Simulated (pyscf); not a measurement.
**Routes from chloroethane (H₃C–CH₂–Cl) + Cl atom (Cl•)**

Candidate steps break at most two bonds and form at most two. Each was searched with GFN2-xTB (tblite) first. PySCF, gas phase, ωB97X-D3(BJ)/def2-SVP geometries. Energies: ωB97M-D3(BJ)/def2-TZVP, kJ/mol, from the separated reactants, doublet surface; ΔG‡ with ideal gas, 1 atm, RRHO with modes under 100 cm⁻¹ raised to 100, one conformer, R ln 2 for chiral ones without a mode under 150 cm⁻¹.

```
products                            type    ΔE‡      ΔE  ΔG‡ 298 K  ΔG‡ 900 K  ν‡ (cm⁻¹)
------------------  --------------------  -----  ------  ---------  ---------  ---------
H₃C–CH•–Cl + HCl    hydrogen abstraction    0.8    -8.8       10.6       68.6       941i
Cl–Cl + •H₂C–CH₃           atom transfer  180.8  +122.3      198.2      251.3      1009i
Cl–CH₂–Cl + CH₃•       substitution at C  185.1   +58.9      204.3      262.7      1021i
H₃C–CH(Cl)–Cl + H•     substitution at C  218.6   +93.9      230.1      293.8      1548i
H₃C–Cl + •H₂C–Cl       substitution at C  222.2   +33.3      243.2      303.5       876i
```

Row 2: This saddle has a strongly bent C–Cl–Cl arrangement and isn't the easiest way: ethyl radicals take Cl from Cl₂ with almost no barrier, so the lowest path should need little more than the reaction energy ΔE. On the reactant side the descent ends in what is likely a three-electron adduct, which functionals tend to overbind, 30.0 kJ/mol under the separated species and 216.5 kJ/mol under the saddle at ωB97X-D3(BJ)/def2-TZVP. Row 3: On the reactant side the descent ends in what is likely a three-electron adduct, which functionals tend to overbind, 27.8 kJ/mol under the separated species and 214.3 kJ/mol under the saddle at ωB97X-D3(BJ)/def2-TZVP. Row 4: On the reactant side the descent ends in what is likely a three-electron adduct, which functionals tend to overbind, 30.0 kJ/mol under the separated species and 249.2 kJ/mol under the saddle at ωB97X-D3(BJ)/def2-TZVP. 

Candidates for which no direct saddle was found, with how the search ended (this doesn't prove that none exists):
- •H₂C–CH₂–Cl + HCl: saddle found joins the same species on both sides

Plain bond fissions and candidates not yet searched are not listed, and one of them may be faster. Each barrier is that of the saddle found; lower ones may exist. Left out: orbital degeneracy and the spin-orbit lowering of Cl.
